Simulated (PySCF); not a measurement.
# B2PLYP/SBKJC (core potential) run of H2S (hydrogen sulfide)

What is the vertical singlet–triplet gap of H2S (hydrogen sulfide) at B2PLYP/SBKJC (core potential)? Input form: a Python script.

The results are computed with PySCF 2.14.0.

8 further runs of the same task are left out: 8 set aside as unsound or not needed.

## (1) The system as given

H2S: 3 atoms, total charge 0, spin state singlet. SMILES: `S`. Geometry: relaxed at PBE0-D4/def2-TZVP.

Bond lengths: S1–H2 1.341 Å, S1–H3 1.341 Å. Angles: H2–S1–H3 92.3°.

## (2) The energy at B2PLYP/SBKJC (core potential)

The input, input.xyz:

```xyz
3

S      0.495500    -0.280600     0.243900
H      0.097900     0.997700     0.162400
H     -0.593400    -0.717100    -0.406300
```

The input, input.py:

```python
from pyscf import gto, dft, mp

mol = gto.M(
    atom='input.xyz',
    ecp={'S': 'sbkjc'},
    max_memory=1860,
    verbose=3,
    basis='sbkjc',
)

mf = dft.RKS(mol, xc='0.53*HF + 0.47*B88, 0.73*LYP')
mf.conv_tol = 1e-10
mf.grids.level = 5
mf.kernel()
if not mf.converged:
    mf = mf.newton().run(mf.mo_coeff, mf.mo_occ)

pt = mp.MP2(mf).run()
e_tot = mf.e_tot + 0.27 * pt.e_corr
print('PT2 part  %.8f' % (0.27 * pt.e_corr))
print(f'total energy: {e_tot:.8f} hartree')
```

Run with:

```sh
$ OMP_NUM_THREADS=1 python input.py
```

The program printed:

```text
converged SCF energy = -11.2017862351295
E(RMP2) = -11.262913873563  E_corr = -0.0611276384334757
E(SCS-RMP2) = -11.2694788628691  E_corr = -0.0676926277395458
PT2 part  -0.01650446
total energy: -11.21829070 hartree
```

Wall time 1.4 s (1 thread of Arm Neoverse V1, shared host); peak memory 0.15 GiB.

## (3) The triplet at the same level

The input, job.py:

```python
from pyscf import gto, dft, mp

molecule = gto.M(
    atom=[
    ('S', (0.495500, -0.280600, 0.243900)),
    ('H', (0.097900, 0.997700, 0.162400)),
    ('H', (-0.593400, -0.717100, -0.406300)),
],
    charge=0,
    ecp={'S': 'sbkjc'},
    spin=2,
    max_memory=1860,
    verbose=3,
    basis='sbkjc',
)

mf = dft.UKS(molecule, xc='0.53*HF + 0.47*B88, 0.73*LYP')
mf.grids.level = 5
mf.conv_tol = 1e-10
mf.kernel()
if not mf.converged:
    mf = mf.newton().run(mf.mo_coeff, mf.mo_occ)

pt = mp.MP2(mf).run()
etot = mf.e_tot + 0.27 * pt.e_corr
print('PT2 part  %.8f' % (0.27 * pt.e_corr))
print('E = %.10f Eh' % etot)
```

Run with:

```sh
$ OMP_NUM_THREADS=1 python job.py
```

The program printed:

```text
WARN: HOMO 0.135300446436919 >= LUMO -0.156323305991387

WARN: HOMO -0.118208865336324 >= LUMO -0.235470100191538

WARN: HOMO -0.0788156527556038 >= LUMO -0.142488173774815

WARN: HOMO -0.0783228779024429 >= LUMO -0.138693134868398

WARN: HOMO -0.0789110399267152 >= LUMO -0.137868917503707

WARN: HOMO -0.0789468247473901 >= LUMO -0.137841538596497

WARN: HOMO -0.0789742236189007 >= LUMO -0.137837059306635

WARN: HOMO -0.0789761606541516 >= LUMO -0.137842984458922

WARN: HOMO -0.0789767610912077 >= LUMO -0.137842541802298

WARN: HOMO -0.0789767717480454 >= LUMO -0.137842639361733

converged SCF energy = -10.9647796642514  <S^2> = 2.0062138  2S+1 = 3.0041397
E(UMP2) = -11.0115613613295  E_corr = -0.0467816970781352
E(SCS-UMP2) = -11.0165864893972  E_corr = -0.0518068251457635
PT2 part  -0.01263106
E = -10.9774107225 Eh
```

It took 1.9 s on 1 thread of Arm Neoverse V1, shared host; peak memory 0.16 GiB.

## (4) Summary of results

Level: B2PLYP/SBKJC (core potential).

| quantity | value |
| --- | --- |
| singlet: total energy | -11.21829 Eh |
| singlet: dipole moment (SCF part) | 2.07 D |
| singlet: HOMO energy (SCF part's orbitals) | -8.66 eV |
| singlet: LUMO energy (SCF part's orbitals) | 2.65 eV |
| singlet: HOMO–LUMO gap (SCF part's orbitals) | 11.32 eV |
| triplet: total energy | -10.97741 Eh |
| triplet: dipole moment (SCF part) | 1.31 D |
| triplet: HOMO energy (SCF part's orbitals) (highest over α and β) | -2.15 eV |
| triplet: ⟨S²⟩ | 2.006 |
| vertical energy of the triplet above the singlet | 6.555 eV |

In words: At this shape the triplet lies 6.55 eV (151 kcal/mol) above the singlet. Mulliken charges (singlet) run from -0.10 on S1 to +0.05 on H2; they depend strongly on the basis. Mulliken charges (triplet) run from -0.10 on H3 to +0.20 on S1.
